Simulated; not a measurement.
A nudged elastic band was laid between two geometries of H + H5NSi (8 atoms, charge 0, multiplicity 2).

All numbers below come from an electronic-structure code, UKS PBE0-D4/6-31G*.

```yaml
movable_images: 7
climbing_image: yes
spring: 5.0 eV/Å²
optimiser: quadratic models (default)
start_path: through a guess of the saddle point
force_threshold: 0.03 eV/Å
iteration_limit: 60
end_points: relaxed
```

First end point:

```xyz
8
Properties=species:S:1:pos:R:3
Si 0.077 0.000 -0.187
H 0.015 -0.001 1.310
N 1.652 0.000 -0.909
H 2.224 -0.829 -0.822
H 2.225 0.829 -0.821
H -0.635 1.222 -0.653
H -0.636 -1.221 -0.654
H -0.149 -0.001 3.972
```

Last end point:

```xyz
8
Properties=species:S:1:pos:R:3
Si 0.100 0.001 -0.404
H -0.156 -0.001 2.902
N 1.699 0.000 -1.093
H 2.269 -0.830 -0.991
H 2.270 0.830 -0.992
H -0.595 1.225 -0.915
H -0.595 -1.223 -0.914
H -0.218 -0.002 3.645
```

Task: Which bonds break or form, and what moves?

Result: Bonds broken: Si1–H2. Bonds formed: H2–H8. H + H5NSi becomes H2 + H4NSi.

Task: Give the energies along the band, and the barrier.

Result: The run converged. The highest image is number 3 of 0 to 8, 0.072 eV above the first end and 0.684 eV above the last; the last end lies 0.612 eV below the first. A vibrational analysis at the climbing image gives one clearly imaginary mode, 630i cm⁻¹: a first-order saddle point.

```
image  path coordinate (Å)  energy (eV)  Si1–H2 (Å)  H2–H8 (Å)
    0                 0.00        0.000        1.50       2.67
    1                 0.40        0.006        1.50       2.24
    2                 0.80        0.033        1.51       1.81
    3                 1.19        0.072        1.57       1.33
    4                 1.59       -0.271        1.99       0.83
    5                 1.99       -0.479        2.35       0.76
    6                 2.39       -0.570        2.67       0.75
    7                 2.79       -0.604        3.00       0.75
    8                 3.20       -0.612        3.32       0.75
```

Task: What is the geometry of the highest image?

Result: 
```xyz
8
Properties=species:S:1:pos:R:3
Si 0.073 0.000 -0.023
H 0.042 0.000 1.544
N 1.625 0.000 -0.787
H 2.198 -0.831 -0.731
H 2.200 0.831 -0.729
H -0.652 1.228 -0.454
H -0.652 -1.227 -0.456
H -0.059 -0.001 2.871
```

Task: What are the harmonic wavenumbers there?

Result: 630i, 176, 218, 271, 454, 648, 745, 846, 905, 939, 1006, 1014, 1427, 1632, 2250, 2265, 3602, 3700 cm⁻¹.

Run time: 110 s on 1 thread of Arm Neoverse V1, with other jobs on the host, peak memory 0.12 GiB.
